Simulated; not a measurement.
Saddle point of C$_{2}$H$_{3}$Cl$_{2}$F, singlet (C₂H₃Cl₂F (CC(F)(Cl)Cl) → C₂H₂Cl₂ (C=C(Cl)Cl) + HF; bonds formed: F1–H8; bonds broken: F1–C2, C5–H8), PBE0-D4/def2-TZVP structure:

```xyz
8
angstrom
F -0.6585 -1.0024 1.3255
C -0.1819 -0.3641 -0.5111
Cl 0.7371 -1.6914 -1.0234
Cl -1.7398 -0.2531 -1.1664
C 0.4248 0.7432 0.1166
H 1.5079 0.7622 0.1013
H -0.0902 1.6902 0.0090
H 0.0006 0.1152 1.1486
```

Energies are electronic, without zero-point energy. Barriers and step energies count from the start structure reached by relaxing down the imaginary mode; all methods use the PBE0-D4 structures, on which another method's saddle can fall below an end. Computed with an electronic-structure code (basis: def2-TZVPP, with def2-QZVPP for the basis limit); correlated methods freeze the cores. B3LYP uses VWN-RPA correlation. Extrapolation: Hartree–Fock as exp(−7.88 √X), correlation as X^−2.97.

| method | barrier (kcal/mol) | step energy (kcal/mol) |
| --- | --- | --- |
| SPW92 | 56.54 | 22.42 |
| PBE-D4 | 57.19 | 16.12 |
| BLYP-D4 | 56.63 | 12.81 |
| r2SCAN-D4 | 62.71 | 19.03 |
| B97M-V | 66.11 | 19.08 |
| PBE0-D4 | 66.43 | 18.54 |
| B3LYP-D4 | 64.15 | 15.25 |
| r2SCAN0-D4 | 69.38 | 20.11 |
| BHLYP-D4 | 73.92 | 18.44 |
| CAM-B3LYP-D4 | 67.81 | 18.53 |
| wB97X-V | 70.24 | 21.09 |
| wB97M-V | 68.07 | 18.87 |
| B2PLYP | ? | 15.38 |
| PBE-QIDH | 71.23 | 19.11 |
| RPA on PBE | ? | 16.36 |
| HF | ? | 18.68 |
| MP2 | 69.04 | 14.80 |
| CCSD | 74.63 | 16.35 |
| CCSD(T) | 70.49 | 15.66 |

Task: Fill in the withheld barriers. (To be estimated.)

Result: Computed: RPA on PBE 67.99; HF 86.52; B2PLYP 66.09 kcal/mol. Each is the energy of the saddle less that of the start structure, by the same method.

For comparison, the barrier by CCSD(T) at an estimated basis limit (MP2 extrapolated from triple and quadruple zeta, plus CCSD(T) − MP2 in triple zeta) is 69.69 kcal/mol.

The T1 diagnostic stays at or below 0.019.

For scale, one of the runs: CCSD(T)/def2-TZVPP, 219 basis functions (an equivalent command: `dft run in.yaml --threads 4`). Hardware: 4 CPU threads, shared host. Wall time 92 s; peak host memory 3.4 GiB.
